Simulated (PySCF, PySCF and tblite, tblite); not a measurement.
# C₅H₈O: conformers and averaged spectra, part 2 of 4

PySCF and tblite. Atoms count from 0. The steps go on from the part before.

## Step 6: DFT optimisation, start 3: PBE0-D3(BJ)/def2-SVP

Job settings and geometry (Å):

```
{"job": {"kind": "geom", "xc": "PBE0", "basis": "def2-SVP", "d3": "d3bj", "grid": 1, "maxiter": 40}, "charge": 0, "multiplicity": 1}
C      3.237550     0.416198    -0.443522
C      2.258960    -0.117620    -0.008944
C      1.061668    -0.744317     0.508679
C     -0.171731     0.122069     0.248468
O     -1.298188    -0.542329     0.773984
C     -2.486441    -0.221560     0.102923
H      4.103253     0.873109    -0.819931
H      1.164295    -0.902964     1.585019
H      0.919589    -1.717774     0.032792
H     -0.296730     0.287529    -0.834022
H     -0.050813     1.106962     0.728253
H     -2.432748    -0.498512    -0.957880
H     -2.706667     0.851571     0.172208
H     -3.280803    -0.786933     0.585788
```

Log:

```text
step      E/eV     max force
  0     -7346.11608   1.2405
  1     -7346.17908   0.3380
  2     -7346.19181   0.2645
  3     -7346.18819   0.7083
  4     -7346.19791   0.1614
  5     -7346.20393   0.1653
  6     -7346.20540   0.1628
  7     -7346.20683   0.0940
  8     -7346.20739   0.0638
  9     -7346.20762   0.0392
 10     -7346.20771   0.0170
```

It took 40 s on 1 thread of Intel Xeon 6975P-C, shared host; peak memory 0.52 GiB.

Gain 0.092 eV; displacement 0.25 Å root mean square.

## Step 7: DFT optimisation, start 4: PBE0-D3(BJ)/def2-SVP

Job settings and geometry (Å):

```
{"job": {"kind": "geom", "xc": "PBE0", "basis": "def2-SVP", "d3": "d3bj", "grid": 1, "maxiter": 40}, "charge": 0, "multiplicity": 1}
C      2.665026     1.286140    -0.042807
C      1.995264     0.302643     0.079485
C      1.168113    -0.881133     0.194553
C     -0.201223    -0.673133    -0.456518
O     -0.960340     0.191817     0.354994
C     -2.342067     0.041740     0.180122
H      3.257650     2.146636    -0.133971
H      1.018574    -1.112948     1.251669
H      1.672515    -1.723010    -0.287175
H     -0.717373    -1.643161    -0.557969
H     -0.081595    -0.243480    -1.464085
H     -2.820308     0.752494     0.850714
H     -2.669258    -0.975943     0.432064
H     -2.639457     0.258193    -0.854093
```

Log:

```text
step      E/eV     max force
  0     -7346.06179   1.2218
  1     -7346.13810   0.4379
  2     -7346.14789   0.6136
  3     -7346.13420   0.7709
  4     -7346.15563   0.1762
  5     -7346.16219   0.1137
  6     -7346.16349   0.2827
  7     -7346.16651   0.1470
  8     -7346.16767   0.0927
  9     -7346.16912   0.0610
 10     -7346.16946   0.0588
 11     -7346.16976   0.0298
 12     -7346.16990   0.0340
 13     -7346.16993   0.0221
```

Run time: 53 s. Hardware: 1 thread of Intel Xeon 6975P-C, shared host; peak memory 0.53 GiB.

Relaxing gained 0.108 eV and moved the atoms by 0.27 Å on average (rms).

## Step 8: DFT optimisation, start 5: PBE0-D3(BJ)/def2-SVP

Job settings and geometry (Å):

```
{"job": {"kind": "geom", "xc": "PBE0", "basis": "def2-SVP", "d3": "d3bj", "grid": 1, "maxiter": 40}, "charge": 0, "multiplicity": 1}
C      2.725377     0.292235     0.810537
C      1.777047     0.084421     0.111873
C      0.611212    -0.165640    -0.710120
C     -0.441811    -1.005191     0.036848
O     -0.887998    -0.458006     1.251871
C     -1.630406     0.728832     1.129238
H      3.563079     0.473109     1.414885
H      0.910586    -0.713895    -1.607672
H      0.179562     0.789416    -1.022619
H     -0.009328    -1.971173     0.310242
H     -1.296949    -1.174141    -0.639016
H     -1.001375     1.581075     0.848314
H     -2.063366     0.919504     2.109598
H     -2.436306     0.618980     0.391936
```

Log:

```text
step      E/eV     max force
  0     -7346.08709   1.2806
  1     -7346.14031   0.1781
  2     -7346.14171   0.0548
  3     -7346.14213   0.0274
  4     -7346.14219   0.0100
```

It took 20 s on 1 thread of Intel Xeon 6975P-C, shared host; peak memory 0.53 GiB.

Relaxing gained 0.055 eV and moved the atoms by 0.05 Å on average (rms).

## Step 9: Shieldings, conformer 1: PBE0/pcSseg-1

Job settings and geometry (Å):

```
{"job": {"xc": "PBE0", "basis": "pcSseg-1", "kind": "nmr", "pop": true}, "charge": 0, "multiplicity": 1}
C      3.192833    -0.060084     0.605739
C      2.110957     0.126362     0.093869
C      0.792681     0.306330    -0.494700
C     -0.197848    -0.774940    -0.043008
O     -1.450262    -0.646260    -0.642973
C     -2.265694     0.345575    -0.097432
H      4.157330    -0.214174     1.053040
H      0.861245     0.280031    -1.595429
H      0.411189     1.306863    -0.227703
H     -0.279310    -0.761375     1.062614
H      0.195542    -1.761887    -0.330178
H     -3.249134     0.273130    -0.583301
H     -1.877159     1.368870    -0.267100
H     -2.403045     0.211084     0.994095
```

Log:

```text
coarse grid: 11480 points
cycle   1  E = -270.0119943202  dE =  6.497e-01  |g| = 5.634e-01  |ddm| = 3.343e+00
cycle   2  E = -269.9751050217  dE =  3.689e-02  |g| = 7.389e-01  |ddm| = 1.467e+00
cycle   3  E = -270.0746863487  dE = -9.958e-02  |g| = 1.046e-01  |ddm| = 9.203e-01
cycle   4  E = -270.0765864310  dE = -1.900e-03  |g| = 3.801e-02  |ddm| = 1.152e-01
cycle   5  E = -270.0768100569  dE = -2.236e-04  |g| = 2.415e-02  |ddm| = 3.981e-02
cycle   6  E = -270.0769507322  dE = -1.407e-04  |g| = 3.327e-03  |ddm| = 1.798e-02
cycle   7  E = -270.0769534519  dE = -2.720e-06  |g| = 4.532e-04  |ddm| = 2.758e-03
final grid: 110224 points
cycle   8  E = -270.1251948699  dE = -2.673e-05  |g| = 1.060e-02  |ddm| = 3.101e-02
cycle   9  E = -270.1251762761  dE =  1.859e-05  |g| = 1.485e-02  |ddm| = 1.953e-02
cycle  10  E = -270.1252162984  dE = -4.002e-05  |g| = 1.784e-03  |ddm| = 1.239e-02
cycle  11  E = -270.1252169826  dE = -6.842e-07  |g| = 4.830e-04  |ddm| = 1.648e-03
cycle  12  E = -270.1252170343  dE = -5.173e-08  |g| = 1.628e-04  |ddm| = 4.372e-04
cycle  13  E = -270.1252170406  dE = -6.239e-09  |g| = 2.768e-05  |ddm| = 1.347e-04
cycle  14  E = -270.1252170408  dE = -1.798e-10  |g| = 7.526e-06  |ddm| = 3.346e-05
converged SCF energy = -270.1252170408

GIAO shielding tensors (ppm)
atom      isotropic    diamagn.    paramagn.     s11        s22        s33       span
  0 C      108.676     257.404    -148.728     33.283     36.482    256.263    222.979
  1 C      101.001     261.610    -160.609      3.225      4.474    295.304    292.080
  2 C      166.545     249.363     -82.819    144.662    172.131    182.840     38.178
  3 C      111.879     245.553    -133.674     79.525     92.680    163.433     83.908
  4 O      311.603     393.737     -82.133    261.453    317.019    356.338     94.885
  5 C      127.185     244.705    -117.520     90.248    109.476    181.830     91.582
  6 H       29.480      32.583      -3.103     24.350     24.412     39.678     15.328
  7 H       29.221      27.953       1.269     24.248     28.835     34.580     10.332
  8 H       28.632      29.669      -1.038     23.090     29.507     33.298     10.208
  9 H       28.255      30.979      -2.724     24.067     29.334     31.363      7.296
 10 H       27.427      29.558      -2.131     22.687     28.229     31.364      8.677
 11 H       27.659      27.375       0.284     23.817     25.308     33.852     10.035
 12 H       27.996      29.637      -1.641     23.732     26.673     33.584      9.852
 13 H       28.487      28.852      -0.365     25.109     26.083     34.269      9.160
```

Run time: 9.6 s. Hardware: 1 thread of Intel Xeon 6975P-C, shared host; peak memory 0.75 GiB.

Key values: HOMO -7.39 eV, LUMO 1.04 eV; dipole 1.17 D.

## Step 10: Single-point energy, conformer 1: PBE0/def2-TZVP

Changed since step 9:

```diff
@@ -1,2 +1,2 @@
-{"job": {"xc": "PBE0", "basis": "pcSseg-1", "kind": "nmr", "pop": true}, "charge": 0, "multiplicity": 1}
+{"job": {"xc": "PBE0", "basis": "def2-TZVP", "kind": "sp"}, "charge": 0, "multiplicity": 1}
 C      3.192833    -0.060084     0.605739
```

Log:

```text
coarse grid: 11480 points
cycle   1  E = -270.1973246397  dE =  6.399e-01  |g| = 5.887e-01  |ddm| = 3.188e+00
cycle   2  E = -270.1473538729  dE =  4.997e-02  |g| = 8.007e-01  |ddm| = 4.048e+00
cycle   3  E = -270.2650272825  dE = -1.177e-01  |g| = 1.138e-01  |ddm| = 3.121e+00
cycle   4  E = -270.2672591821  dE = -2.232e-03  |g| = 3.943e-02  |ddm| = 1.828e-01
cycle   5  E = -270.2675037990  dE = -2.446e-04  |g| = 2.474e-02  |ddm| = 4.477e-02
cycle   6  E = -270.2676483542  dE = -1.446e-04  |g| = 4.256e-03  |ddm| = 1.864e-02
cycle   7  E = -270.2676527644  dE = -4.410e-06  |g| = 6.039e-04  |ddm| = 3.911e-03
final grid: 110224 points
cycle   8  E = -270.2575021164  dE = -5.970e-05  |g| = 1.022e-02  |ddm| = 1.195e-01
cycle   9  E = -270.2574856748  dE =  1.644e-05  |g| = 1.415e-02  |ddm| = 2.965e-02
cycle  10  E = -270.2575214802  dE = -3.581e-05  |g| = 1.765e-03  |ddm| = 2.232e-02
cycle  11  E = -270.2575220970  dE = -6.168e-07  |g| = 5.116e-04  |ddm| = 3.707e-03
cycle  12  E = -270.2575221404  dE = -4.346e-08  |g| = 2.891e-04  |ddm| = 5.147e-04
cycle  13  E = -270.2575221608  dE = -2.040e-08  |g| = 3.580e-05  |ddm| = 3.737e-04
cycle  14  E = -270.2575221611  dE = -2.923e-10  |g| = 9.628e-06  |ddm| = 6.520e-05
converged SCF energy = -270.2575221611
```

Run time: 8.2 s. Hardware: 1 thread of Intel Xeon 6975P-C, shared host; peak memory 0.93 GiB.

In short: HOMO -7.40 eV, LUMO 0.92 eV; dipole 1.06 D.

## Step 11: Shieldings, conformer 2: PBE0/pcSseg-1

Job settings and geometry (Å):

```
{"job": {"xc": "PBE0", "basis": "pcSseg-1", "kind": "nmr", "pop": false}, "charge": 0, "multiplicity": 1}
C     -0.874172     0.380255    -2.441121
C     -1.020500    -0.085002    -1.332214
C     -1.195032    -0.676981    -0.012154
C      0.091092    -0.920021     0.790009
O      0.630123     0.217128     1.385019
C      1.344749     1.071400     0.538849
H     -0.745305     0.797781    -3.422211
H     -1.709804    -1.645799    -0.134248
H     -1.863642    -0.045097     0.596591
H      0.837674    -1.426754     0.145658
H     -0.155896    -1.605929     1.615127
H      2.096652     0.518951    -0.058669
H      1.869729     1.798461     1.174797
H      0.693656     1.621135    -0.162930
```

Log:

```text
coarse grid: 11480 points
cycle   1  E = -270.0090925259  dE =  6.486e-01  |g| = 5.702e-01  |ddm| = 3.322e+00
cycle   2  E = -269.9675103920  dE =  4.158e-02  |g| = 7.594e-01  |ddm| = 1.290e+00
cycle   3  E = -270.0738209725  dE = -1.063e-01  |g| = 9.959e-02  |ddm| = 7.772e-01
cycle   4  E = -270.0755573600  dE = -1.736e-03  |g| = 3.394e-02  |ddm| = 9.683e-02
cycle   5  E = -270.0757314012  dE = -1.740e-04  |g| = 2.209e-02  |ddm| = 3.689e-02
cycle   6  E = -270.0758459889  dE = -1.146e-04  |g| = 4.314e-03  |ddm| = 1.707e-02
cycle   7  E = -270.0758505652  dE = -4.576e-06  |g| = 4.920e-04  |ddm| = 3.566e-03
final grid: 110224 points
cycle   8  E = -270.1238953855  dE = -2.507e-05  |g| = 1.050e-02  |ddm| = 3.117e-02
cycle   9  E = -270.1238784819  dE =  1.690e-05  |g| = 1.447e-02  |ddm| = 1.605e-02
cycle  10  E = -270.1239165898  dE = -3.811e-05  |g| = 1.632e-03  |ddm| = 9.741e-03
cycle  11  E = -270.1239171590  dE = -5.692e-07  |g| = 4.217e-04  |ddm| = 1.443e-03
cycle  12  E = -270.1239171956  dE = -3.657e-08  |g| = 1.799e-04  |ddm| = 3.963e-04
cycle  13  E = -270.1239172033  dE = -7.732e-09  |g| = 2.479e-05  |ddm| = 1.432e-04
cycle  14  E = -270.1239172034  dE = -1.373e-10  |g| = 6.599e-06  |ddm| = 3.004e-05
converged SCF energy = -270.1239172034

GIAO shielding tensors (ppm)
atom      isotropic    diamagn.    paramagn.     s11        s22        s33       span
  0 C      107.956     258.428    -150.471     38.520     39.361    245.987    207.467
  1 C       95.707     263.517    -167.810     -7.246      0.426    293.942    301.188
  2 C      160.994     247.767     -86.773    152.081    156.440    174.460     22.379
  3 C      112.151     244.608    -132.456     85.719     97.824    152.911     67.192
  4 O      300.869     393.921     -93.053    244.926    309.559    348.120    103.194
  5 C      123.867     246.007    -122.140     91.281    103.000    177.321     86.039
  6 H       29.329      33.019      -3.689     24.414     24.596     38.978     14.564
  7 H       29.132      27.183       1.949     23.848     28.387     35.161     11.313
  8 H       28.893      28.002       0.891     24.982     27.733     33.962      8.980
  9 H       28.036      30.142      -2.106     23.696     28.651     31.762      8.066
 10 H       27.593      28.937      -1.345     22.453     27.771     32.554     10.101
 11 H       28.302      29.925      -1.624     25.106     26.524     33.274      8.168
 12 H       27.657      28.424      -0.767     23.867     25.506     33.597      9.730
 13 H       27.039      30.868      -3.829     22.131     27.346     31.639      9.508
```

Run time: 8.4 s. Hardware: 1 thread of Intel Xeon 6975P-C, shared host; peak memory 0.75 GiB.

In short: HOMO -7.16 eV, LUMO 0.88 eV; dipole 0.79 D.

## Step 12: Single-point energy, conformer 2: PBE0/def2-TZVP

Changed since step 11:

```diff
@@ -1,2 +1,2 @@
-{"job": {"xc": "PBE0", "basis": "pcSseg-1", "kind": "nmr", "pop": false}, "charge": 0, "multiplicity": 1}
+{"job": {"xc": "PBE0", "basis": "def2-TZVP", "kind": "sp"}, "charge": 0, "multiplicity": 1}
 C     -0.874172     0.380255    -2.441121
```

Log:

```text
coarse grid: 11480 points
cycle   1  E = -270.1940712162  dE =  6.391e-01  |g| = 5.963e-01  |ddm| = 3.078e+00
cycle   2  E = -270.1376870515  dE =  5.638e-02  |g| = 8.249e-01  |ddm| = 1.580e+00
cycle   3  E = -270.2640474400  dE = -1.264e-01  |g| = 1.092e-01  |ddm| = 1.088e+00
cycle   4  E = -270.2661212178  dE = -2.074e-03  |g| = 3.500e-02  |ddm| = 1.094e-01
cycle   5  E = -270.2663342058  dE = -2.130e-04  |g| = 1.995e-02  |ddm| = 3.751e-02
cycle   6  E = -270.2664219448  dE = -8.774e-05  |g| = 5.752e-03  |ddm| = 1.447e-02
cycle   7  E = -270.2664300578  dE = -8.113e-06  |g| = 6.511e-04  |ddm| = 4.405e-03
final grid: 110224 points
cycle   8  E = -270.2557770645  dE = -5.598e-05  |g| = 1.009e-02  |ddm| = 1.274e-01
cycle   9  E = -270.2557626805  dE =  1.438e-05  |g| = 1.364e-02  |ddm| = 1.585e-02
cycle  10  E = -270.2557962428  dE = -3.356e-05  |g| = 1.590e-03  |ddm| = 9.761e-03
cycle  11  E = -270.2557967421  dE = -4.992e-07  |g| = 3.613e-04  |ddm| = 1.722e-03
cycle  12  E = -270.2557967552  dE = -1.317e-08  |g| = 2.732e-04  |ddm| = 3.864e-04
cycle  13  E = -270.2557967735  dE = -1.827e-08  |g| = 3.991e-05  |ddm| = 1.948e-04
cycle  14  E = -270.2557967739  dE = -3.706e-10  |g| = 7.257e-06  |ddm| = 4.753e-05
converged SCF energy = -270.2557967739
```

Run time: 9.8 s. Hardware: 1 thread of Intel Xeon 6975P-C, shared host; peak memory 0.91 GiB.

Key values: HOMO -7.18 eV, LUMO 0.77 eV; dipole 0.69 D.

## Step 13: Shieldings, conformer 3: PBE0/pcSseg-1

Job settings and geometry (Å):

```
{"job": {"xc": "PBE0", "basis": "pcSseg-1", "kind": "nmr", "pop": false}, "charge": 0, "multiplicity": 1}
C      3.290908     0.474674    -0.354995
C      2.292949    -0.084108     0.042522
C      1.077014    -0.735036     0.506510
C     -0.186057    -0.023770     0.044298
O     -1.280940    -0.713696     0.562625
C     -2.507265    -0.166508     0.194403
H      4.181638     0.965327    -0.700928
H      1.069735    -0.782236     1.608133
H      1.045494    -1.778172     0.150401
H     -0.217578     0.005763    -1.064481
H     -0.174706     1.029731     0.391969
H     -2.649341    -0.166926    -0.904814
H     -2.620469     0.877479     0.549425
H     -3.300187    -0.777093     0.648747
```

Log:

```text
coarse grid: 11480 points
cycle   1  E = -270.0142858342  dE =  6.608e-01  |g| = 5.628e-01  |ddm| = 3.322e+00
cycle   2  E = -269.9760357058  dE =  3.825e-02  |g| = 7.434e-01  |ddm| = 1.443e+00
cycle   3  E = -270.0770441399  dE = -1.010e-01  |g| = 9.792e-02  |ddm| = 8.717e-01
cycle   4  E = -270.0787576840  dE = -1.714e-03  |g| = 3.006e-02  |ddm| = 1.019e-01
cycle   5  E = -270.0788877516  dE = -1.301e-04  |g| = 2.036e-02  |ddm| = 3.358e-02
cycle   6  E = -270.0789861453  dE = -9.839e-05  |g| = 3.742e-03  |ddm| = 1.512e-02
cycle   7  E = -270.0789895903  dE = -3.445e-06  |g| = 5.092e-04  |ddm| = 2.947e-03
final grid: 110224 points
cycle   8  E = -270.1271908295  dE = -2.548e-05  |g| = 1.022e-02  |ddm| = 3.043e-02
cycle   9  E = -270.1271760532  dE =  1.478e-05  |g| = 1.389e-02  |ddm| = 1.720e-02
cycle  10  E = -270.1272107898  dE = -3.474e-05  |g| = 1.623e-03  |ddm| = 1.059e-02
cycle  11  E = -270.1272113467  dE = -5.569e-07  |g| = 3.946e-04  |ddm| = 1.497e-03
cycle  12  E = -270.1272113789  dE = -3.219e-08  |g| = 1.686e-04  |ddm| = 3.754e-04
cycle  13  E = -270.1272113857  dE = -6.881e-09  |g| = 2.492e-05  |ddm| = 1.317e-04
cycle  14  E = -270.1272113859  dE = -1.517e-10  |g| = 6.267e-06  |ddm| = 3.014e-05
converged SCF energy = -270.1272113859

GIAO shielding tensors (ppm)
atom      isotropic    diamagn.    paramagn.     s11        s22        s33       span
  0 C      109.167     257.489    -148.322     33.775     37.570    256.156    222.382
  1 C      100.869     262.768    -161.899      3.367      3.653    295.587    292.219
  2 C      162.465     246.069     -83.604    143.348    163.594    180.454     37.107
  3 C      111.329     246.491    -135.162     79.137     91.116    163.733     84.596
  4 O      309.674     396.408     -86.734    283.618    314.424    330.981     47.363
  5 C      125.210     243.181    -117.971     94.876     97.945    182.808     87.931
  6 H       29.492      32.775      -3.282     24.387     24.446     39.644     15.257
  7 H       28.898      27.824       1.074     24.043     28.809     33.841      9.798
  8 H       28.887      27.846       1.041     24.055     28.744     33.863      9.808
  9 H       28.128      31.484      -3.357     24.752     28.322     31.310      6.558
 10 H       28.117      31.436      -3.319     24.697     28.293     31.362      6.665
 11 H       28.137      28.633      -0.496     24.535     25.799     34.077      9.542
 12 H       28.130      28.596      -0.466     24.538     25.774     34.080      9.542
 13 H       27.574      27.263       0.311     23.684     25.082     33.957     10.272
```

Run time: 8.2 s. Hardware: 1 thread of Intel Xeon 6975P-C, shared host; peak memory 0.75 GiB.

This run: HOMO -7.56 eV, LUMO 1.13 eV; dipole 1.26 D.

(Continued in part 3 of 4.)
